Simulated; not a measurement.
**One molecule, several partners**

CH₄ beside different partners, each pair relaxed from a docking trial to one local arrangement, named by its closest contact against the van der Waals radii; a more strongly bound one may exist. Pairs that react, share a proton or have a doubtful reference are left out. Counterpoise interaction energies from the frozen fragments; negative means bound. Gas-phase electronic energies, without zero-point energy, by CCSD(T) at an estimated basis limit (MP2 extrapolated from triple and quadruple zeta, plus CCSD(T) − MP2 in triple zeta); the program, def2-TZVPPD and QZVPPD, frozen cores, on PBE0-D4/def2-TZVP (TZVPD for anions) structures. Extrapolation: Hartree–Fock as exp(−7.88 √X), correlation as X^−2.97.

| partner | closest contact, atom of CH₄ first (Å) | Hartree–Fock limit (kJ/mol) | interaction energy (kJ/mol) |
| --- | --- | --- | --- |
| SiH₄O (SMILES [SiH3]O) | H···O 2.62 | 1.5 | -3.4 |
| OH⁻ | H···O 1.94 | -15.7 | ? |
| CH₂O₂ (SMILES OC=O) | C···H 2.41 | 0.7 | -7.4 |
| CH₅N (SMILES CN) | H···N 2.59 | 2.0 | -4.7 |
| SiH₃F (SMILES [SiH3]F) | C···Si 3.80 | 1.8 | -4.0 |
| CH₄ | C···C 3.84 | 1.3 | -1.9 |

(1) What is the interaction energy with OH⁻? (Judge from chemistry; the value comes from the calculation.)

The T1 diagnostic stays at or below 0.025.

For scale, one of the runs: CCSD(T)/def2-TZVPPD, 264 basis functions, launched by `dft run in.yaml --threads 4 --pin off --events-out ev --progress --plain --max-ram 9574MiB`. Hardware: 4 CPU threads of an Arm Neoverse V1, shared host. Wall time 2.1 min; peak host memory 6.6 GiB.

## Answers

(1) Computed: -25.7 kJ/mol. It counts from the two fragments frozen as in the pair.
